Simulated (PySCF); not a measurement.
# [S4]2− ([S4]2-) at MP2/STO-3G

Aim: the vertical singlet–triplet gap of [S4]2− ([S4]2-) at MP2/STO-3G, from 2 runs. Input form: a Python script.

The calculation is run with PySCF 2.14.0.

11 further runs of the same task are left out: 2 that didn't finish, 9 set aside as unsound or not needed.

## 1. The structure to begin with

[S4]2−: 4 atoms, total charge -2, spin state singlet. The coordinates come from a GFN2-xTB relaxation.

Bond lengths: S1–S2 1.994 Å, S2–S3 2.110 Å, S3–S4 1.994 Å. Angles: S1–S2–S3 112.2°, S2–S3–S4 112.2°.

## 2. A single-point energy at MP2/STO-3G

Input file job.py:

```python
from pyscf import gto, scf, mp

mol = gto.M(
    atom='''
S     -2.735322     1.495605     3.102137
S      0.773030     1.368332     1.733559
S      0.845558     0.426530    -2.140644
S      1.116734    -3.290467    -2.695052
''',
    max_memory=1860,
    charge=-2,
    verbose=3,
    unit='bohr',
    basis='sto-3g',
)

myscf = scf.RHF(mol)
myscf.conv_tol = 1e-10
myscf.kernel()
if not myscf.converged:
    myscf = myscf.newton().run(myscf.mo_coeff, myscf.mo_occ)

pt = mp.MP2(myscf, frozen=20).run()
energy = pt.e_tot
print('E = %.10f Eh' % energy)
```

Launch:

```bash
OMP_NUM_THREADS=1 python job.py
```

Output:

```text
converged SCF energy = -1572.17897109612
E(RMP2) = -1572.23334919093  E_corr = -0.0543780948038609
E(SCS-RMP2) = -1572.23928828984  E_corr = -0.060317193712227
E = -1572.2333491909 Eh
```

Run time: 0.71 s. Hardware: 1 thread of Intel Xeon Platinum 8375C at 2.90GHz (Ice Lake), shared host; peak memory 0.12 GiB.

## 3. The triplet at the same level

Input file input.xyz:

```xyz
4
S4
S     -1.447470     0.791440     1.641580
S      0.409070     0.724090     0.917360
S      0.447450     0.225710    -1.132780
S      0.590950    -1.741240    -1.426160
```

Input file run.py:

```python
from pyscf import gto, mp

mol = gto.M(
    atom='input.xyz',
    charge=-2,
    spin=2,
    max_memory=1860,
    verbose=3,
    basis='sto-3g',
)

hf = mol.UHF()
hf.conv_tol = 1e-10
hf.kernel()
if not hf.converged:
    hf = hf.newton().run(hf.mo_coeff, hf.mo_occ)

pt = mp.MP2(hf, frozen=20).run()
etot = pt.e_tot
print('E = %.10f Eh' % etot)
```

Launch:

```bash
OMP_NUM_THREADS=1 python run.py
```

Output:

```text
WARN: HOMO 0.0374151073657871 >= LUMO -0.205423644491866

converged SCF energy = -1572.0083535397  <S^2> = 2.017024  2S+1 = 3.0113279
E(UMP2) = -1572.07026647899  E_corr = -0.0619129392903923
E(SCS-UMP2) = -1572.06671132861  E_corr = -0.0583577889032945
E = -1572.0702664790 Eh
```

Run time: 0.85 s. Hardware: 1 thread of Intel Xeon Platinum 8375C at 2.90GHz (Ice Lake), shared host; peak memory 0.12 GiB.

## 4. Summary of results

At MP2/STO-3G, 20 core orbitals frozen:

| quantity | value |
| --- | --- |
| singlet: total energy | -1572.23335 Eh |
| singlet: HOMO energy (Hartree–Fock orbitals) | 8.34 eV |
| singlet: LUMO energy (Hartree–Fock orbitals) | 21.19 eV |
| singlet: HOMO–LUMO gap (to an unbound level, set by the basis) | 12.84 eV |
| singlet: correlation energy (20 core orbitals frozen) | -54.4 mEh |
| triplet: total energy | -1572.07027 Eh |
| triplet: HOMO energy (Hartree–Fock orbitals) (highest over α and β) | 12.10 eV |
| triplet: LUMO energy (Hartree–Fock orbitals) (lowest over α and β) | 15.91 eV |
| triplet: correlation energy (20 core orbitals frozen) | -61.9 mEh |
| triplet: ⟨S²⟩ of the reference determinant | 2.017 |
| vertical energy of the triplet above the singlet | 4.438 eV |

In words: At this shape the triplet lies 4.44 eV (102 kcal/mol) above the singlet. For an anion a state so high probably lies above electron detachment. In a minimal basis such a difference can be off by several eV, whatever the method. The HOMO (singlet) lies at positive energy, 8.34 eV: the electron is unbound at this level or held by a compact basis; values depend on the basis. Mulliken charges (triplet) of the mean-field density run from -0.66 on S1 to -0.34 on S3; they depend strongly on the basis. The HOMO (triplet) lies at positive energy, 12.10 eV: the electron is unbound at this level or held by a compact basis; values depend on the basis.
